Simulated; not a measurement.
**Worked example: correlation energy of HSi–B–P, quartet**

Geometry: displaced at random from a stationary point.

```xyz
4

B     0.0643   -0.1929   -0.7481
Si   -0.1002   -0.3279    1.1671
P    -0.0236   -0.2464   -2.5004
H     0.0595    0.7672    2.0814
```

Basis cc-pVDZ. Correlated methods freeze the noble-gas cores, which leaves 13 electrons in 44 orbitals. Prefix R: restricted or restricted open-shell reference.

Full CI isn't at hand for all of this; RCCSDT(Q) serves as the reference, and is uncertain by about the last step of the cluster series.

Runs differ by some tens of microhartree through their thresholds and, for an open shell, their frozen cores, so steps under 0.03 kcal/mol mean nothing.

| level | total energy (hartree) |
| --- | --- |
| RHF | -654.805762 |
| RMP2 | -655.037273 |
| RCCSD | -655.078132 |
| RCCSD(T) | -655.091024 |
| RCCSDT | -655.093195 |
| RCCSDT(Q) | -655.094238 |

Question: What is the correlation energy at RCCSDT(Q), and what share of it do RMP2 and RCCSD recover?

Answer: E(corr) = -655.094238 − (-654.805762) = -0.288476 hartree = -7.850 eV. RMP2: -0.231511 / -0.288476 = 80.25 %. RCCSD: -0.272370 / -0.288476 = 94.42 %.

Question: By how many kcal/mol does RCCSD(T) miss RCCSDT(Q) (1 hartree = 627.509 kcal/mol), and which steps make up the rest?

Answer: -655.091024 − (-655.094238) = 0.003214 hartree = 2.02 kcal/mol. Steps: RCCSDT − RCCSD(T) = -1.36, RCCSDT(Q) − RCCSDT = -0.65 kcal/mol. Differences between like states or geometries often cancel part of this.

Cost: 113 timed runs behind this (inputs of 4 atoms) took 2.7 s to 9.9 min of wall time each (median 20 s), on one thread of AMD EPYC. Of these: CCSD(T)/cc-pVDZ (14 runs), 19 s to 2 min each; CCSDT(Q)/cc-pVDZ (14 runs), 3.5 to 9.9 min each. Launch command: `dft run in.yaml --threads 1 --pin off --events-out ev --progress --plain --max-ram 2393MiB`. The times give a sense of scale, and aren't a controlled comparison. The hosts were shared, so the times are rough. The program was a development build.
